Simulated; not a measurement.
Input file:

```yaml
crystal:
  periodic: [false, false, false]
  atoms:
    - {symbol: W, position_ang: [0.000000, 0.000000, 0.000000]}
    - {symbol: Ge, position_ang: [0.000000, 0.000000, 2.569200]}
basis:
  gaussian: {orbitals: def2-SVP}
magnetization: {spin_polarized: true, initial_magnetization: 6}
correlation: {method: ccsd_t, electrons: outside_noble_gas}
scf: {lower_state_search: light}
```

```sh
$ dft run in.yaml --threads 1 --pin off --events-out ev --progress --plain --max-ram 2393MiB
```

Output:

```
631 factors; integrals over basis functions are off by at most 5.0e-4 eV
mean field evaluation 1: about -58269.3662 eV, gradient 7.0e0 eV
mean field evaluation 2: about -58269.4311 eV, gradient 7.0e0 eV
mean field evaluation 4: about -58270.2829 eV, gradient 2.3e0 eV
mean field evaluation 8: about -58270.5623 eV, gradient 9.5e-1 eV
mean field evaluation 16: about -58270.8772 eV, gradient 3.9e-2 eV
mean field evaluation 32: about -58249.5274 eV, gradient 3.6e2 eV
mean field evaluation 64: about -58268.3467 eV, gradient 6.5e-1 eV
mean field evaluation 96: about -58269.7626 eV, gradient 2.2e-4 eV
mean field evaluation 128: about -58269.7626 eV, gradient 2.2e-4 eV
mean field evaluation 160: about -58269.8298 eV, gradient 2.3e0 eV
...
mean field evaluation 992: about -58269.0409 eV, gradient 3.2e0 eV
mean field evaluation 1024: about -58269.9871 eV, gradient 5.5e-1 eV
mean field evaluation 1056: about -58270.1950 eV, gradient 4.9e-1 eV
mean field evaluation 1088: about -58269.8109 eV, gradient 5.4e-1 eV
mean field evaluation 1120: about -58267.7218 eV, gradient 1.3e1 eV
mean field evaluation 1152: about -58268.5659 eV, gradient 7.0e0 eV
mean field evaluation 1184: about -58268.9090 eV, gradient 5.8e0 eV
mean field evaluation 1216: about -58269.3911 eV, gradient 8.0e0 eV
mean field evaluation 1248: about -58267.1627 eV, gradient 6.1e0 eV
mean field -58270.87723598 eV, -2141.4152410030 hartree, gradient 1.8e-6 eV, S^2 12.535153; 30 other end points of the search recorded, 0 dependent functions left out
determinant -58270.87723598 eV, -2141.4152410030 hartree, with singles and doubles -58275.02385978 eV, -2141.5676266172 hartree
determinant -58270.80338171 eV, -2141.4125269086 hartree, with singles and doubles -58275.14038295 eV, -2141.5719087645 hartree
determinant -58270.71468716 eV, -2141.4092674443 hartree, with singles and doubles -58274.51451805 eV, -2141.5489086536 hartree
determinant -58270.02278294 eV, -2141.3838404329 hartree, with singles and doubles -58273.79898490 eV, -2141.5226132954 hartree
determinant -58269.71249358 eV, -2141.3724375094 hartree, with singles and doubles -58273.89744819 eV, -2141.5262317545 hartree
determinant -58269.48435181 eV, -2141.3640534541 hartree, with singles and doubles -58273.50704306 eV, -2141.5118846306 hartree
determinant -58268.71314088 eV, -2141.3357119748 hartree, with singles and doubles -58272.60342942 eV, -2141.4786774420 hartree
determinant -58268.69944535 eV, -2141.3352086737 hartree, with singles and doubles -58272.64308919 eV, -2141.4801349117 hartree
determinant -58270.87723598 eV, -2141.4152410030 hartree, with singles and doubles -58275.12458875 eV, -2141.5713283383 hartree
determinant -58270.80338171 eV, -2141.4125269086 hartree, with singles and doubles -58275.14915698 eV, -2141.5722312041 hartree
18 core orbitals not correlated: weight in the atoms' cores, before any rotation towards them, 0.999 or more for the frozen orbitals, at most 0.000 for the correlated occupied ones
reference -58270.80338172 eV, -2141.4125269090 hartree; 8, 2 occupied and 38, 44 virtual orbitals, 631 factors
second order -3.53662918 eV of doubles, -0.00000000 eV of singles
cycle   1  -4.34577364 eV  change    1.6e-6 eV  update   2.9e-6
perturbative correction -0.21080503 eV, -0.0077469418 hartree
Total energy: -58275.35996039 eV, -2141.5799780866 hartree
```

The T1 diagnostic is 0.063.

Ran on 1 thread of Arm Neoverse V1, shared host: 62 s wall, 0.18 GiB peak host memory.
